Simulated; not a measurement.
in.yaml

```yaml
crystal:
  periodic: [false, false, false]
  atoms:
    - {symbol: W, position_ang: [0.000000, 0.000000, 0.000000]}
    - {symbol: B, position_ang: [0.000000, 0.000000, 1.756200]}
basis:
  gaussian: {orbitals: def2-TZVPP}
total_charge: 1
magnetization: {spin_polarized: false}
correlation: {method: ccsd_t, electrons: outside_noble_gas}
```

```sh
$ dft run in.yaml --threads 1 --pin off --events-out ev --progress --plain --max-ram 2393MiB
```

Problem. Roughly how long does this take on 1 thread of Intel Xeon, shared host, and how much host memory?

Solution. 34 s wall and 0.23 GiB.

```
565 factors; integrals over basis functions are off by at most 1.0e-3 eV
mean field evaluation 1: about -2460.9467 eV, gradient 3.8e1 eV
mean field evaluation 2: about -2460.9615 eV, gradient 3.8e1 eV
mean field evaluation 4: about -2463.6043 eV, gradient 6.6e0 eV
mean field evaluation 8: about -2463.7292 eV, gradient 5.6e-1 eV
mean field evaluation 16: about -2463.7414 eV, gradient 2.4e-6 eV
mean field evaluation 32: about -2463.0982 eV, gradient 1.6e-3 eV
mean field evaluation 64: about -2463.0987 eV, gradient 2.5e-6 eV
mean field evaluation 96: about -2463.0982 eV, gradient 3.7e-5 eV
mean field evaluation 128: about -2463.0982 eV, gradient 1.2e-1 eV
mean field evaluation 160: about -2461.7274 eV, gradient 6.3e-2 eV
...
mean field -2463.74141182 eV, -90.5408269005 hartree, gradient 2.5e-6 eV, S^2 0.000000; 14 other end points of the search recorded, 0 dependent functions left out; unrestricted orbitals would lower it
...
determinant -2463.74141182 eV, -90.5408269005 hartree, with singles and doubles -2470.91169118 eV, -90.8043298066 hartree
determinant -2463.09874415 eV, -90.5172092992 hartree, with singles and doubles -2469.99297163 eV, -90.7705674862 hartree
determinant -2463.09818924 eV, -90.5171889065 hartree, with singles and doubles -2469.98722486 eV, -90.7703562961 hartree
determinant -2463.09609653 eV, -90.5171120010 hartree, with singles and doubles -2470.05891203 eV, -90.7729907510 hartree
determinant -2461.74521238 eV, -90.4674679242 hartree, with singles and doubles -2468.27880916 eV, -90.7075731772 hartree
determinant -2461.71731648 eV, -90.4664427687 hartree, with singles and doubles -2468.37107077 eV, -90.7109637288 hartree
determinant -2460.78595518 eV, -90.4322158721 hartree, with singles and doubles -2467.67174063 eV, -90.6852638202 hartree
unrestricted determinant -2465.11868488 eV, -90.5914407519 hartree, S^2 2.2233
5 core orbitals not correlated: weight in the atoms' cores, before any rotation towards them, 0.997 or more for the frozen orbitals, at most 0.002 for the correlated occupied ones
reference -2463.74141182 eV, -90.5408269005 hartree; 4, 4 occupied and 78, 78 virtual orbitals, 565 factors
second order -7.24271201 eV of doubles, -0.00000000 eV of singles
...
cycle   7  -7.06479542 eV  change   -7.2e-4 eV  update   3.9e-4
cycle   8  -7.06512641 eV  change   -3.3e-4 eV  update   2.3e-4
cycle   9  -7.06516499 eV  change   -3.9e-5 eV  update   1.4e-4
cycle  10  -7.06520402 eV  change   -3.9e-5 eV  update   1.0e-4
cycle  11  -7.06521223 eV  change   -8.2e-6 eV  update   6.8e-5
cycle  12  -7.06521038 eV  change    1.9e-6 eV  update   2.8e-5
cycle  13  -7.06523395 eV  change   -2.4e-5 eV  update   1.6e-5
cycle  14  -7.06523080 eV  change    3.2e-6 eV  update   1.2e-5
cycle  15  -7.06524750 eV  change   -1.7e-5 eV  update   9.9e-6
cycle  16  -7.06524403 eV  change    3.5e-6 eV  update   7.6e-6
perturbative correction -0.73373702 eV, -0.0269643381 hartree
WARN: the results are in doubt because among natural orbitals full CI differs from the method by -0.114 eV
Total energy: -2471.54039287 eV, -90.8274341678 hartree
In doubt: among natural orbitals full CI differs from the method by -0.114 eV
```

The T1 diagnostic is 0.038.
